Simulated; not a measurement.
Cost and result up the ladder for C₆H₁₁ (17 atoms). Total charge 0; doublet. Geometry: PBE0-D4/def2-SVP.

Cartesian coordinates in Å:
```
C -0.712 1.026 0.530
C 0.794 0.592 0.510
C 0.415 -0.592 -0.400
C 1.085 -1.930 -0.184
C -1.057 2.106 -0.419
C -1.051 -0.405 0.040
H -1.302 -1.067 0.884
H 1.118 0.249 1.506
H -1.102 3.147 -0.089
H 0.634 -2.713 -0.814
H 0.522 -0.291 -1.456
H -1.082 1.280 1.537
H 0.992 -2.253 0.867
H -1.838 -0.500 -0.724
H 1.525 1.323 0.133
H -1.100 1.914 -1.495
H 2.159 -1.886 -0.426
```

The program on 4 threads of Arm Neoverse V1 on a shared host. Times are rough, and most runs start from the orbitals of an earlier one. PBE0-D4/def2-TZVP serves as the yardstick here, not as an exact answer. Differences are given only for rows in sets of like size (and for xTB, whose basis is part of the method), since another set adds its own error. Binding counts from free atoms at the same level (C triplet, H doublet; other spins of the atoms weren't run), without zero-point energy or a counterpoise term.

Correlated methods freeze 6 core orbitals. The rows differ in basis, and correlated rows in double-zeta sets carry the largest basis error. Another isomer (doublet) lies 1.12 eV lower at PBE0-D4/def2-TZVP; other spin states weren't run for this one.

Correlated methods converge slowly with the basis, most of all in double-zeta sets.

```json
{"level": "PBE-D4/def2-SVP", "functions": "139", "wall time": "2.6 s", "binding energy per atom (eV)": "4.30", "difference from PBE0-D4/def2-TZVP (eV)": "–"}
{"level": "PBE0-D4/def2-SVP", "functions": "139", "wall time": "6 s", "binding energy per atom (eV)": "4.26", "difference from PBE0-D4/def2-TZVP (eV)": "–"}
{"level": "revPBE-D4/def2-TZVP", "functions": "252", "wall time": "7.5 s", "binding energy per atom (eV)": "4.17", "difference from PBE0-D4/def2-TZVP (eV)": "-0.04"}
{"level": "PBE-D4/def2-TZVP (with forces)", "functions": "252", "wall time": "8.5 s", "binding energy per atom (eV)": "4.26", "difference from PBE0-D4/def2-TZVP (eV)": "0.05"}
{"level": "MP2/def2-TZVP", "functions": "252", "wall time": "11 s", "binding energy per atom (eV)": "4.07", "difference from PBE0-D4/def2-TZVP (eV)": "-0.14"}
{"level": "r2SCAN-D4/def2-TZVP", "functions": "252", "wall time": "12 s", "binding energy per atom (eV)": "4.18", "difference from PBE0-D4/def2-TZVP (eV)": "-0.03"}
{"level": "PBE0-D4/def2-TZVP", "functions": "252", "wall time": "12 s", "binding energy per atom (eV)": "4.21", "difference from PBE0-D4/def2-TZVP (eV)": "0.00"}
{"level": "B97M-V/def2-TZVP", "functions": "252", "wall time": "26 s", "binding energy per atom (eV)": "4.17", "difference from PBE0-D4/def2-TZVP (eV)": "-0.05"}
{"level": "CCSD(T)/def2-SVP", "functions": "139", "wall time": "1.8 min", "binding energy per atom (eV)": "4.02", "difference from PBE0-D4/def2-TZVP (eV)": "–"}
```
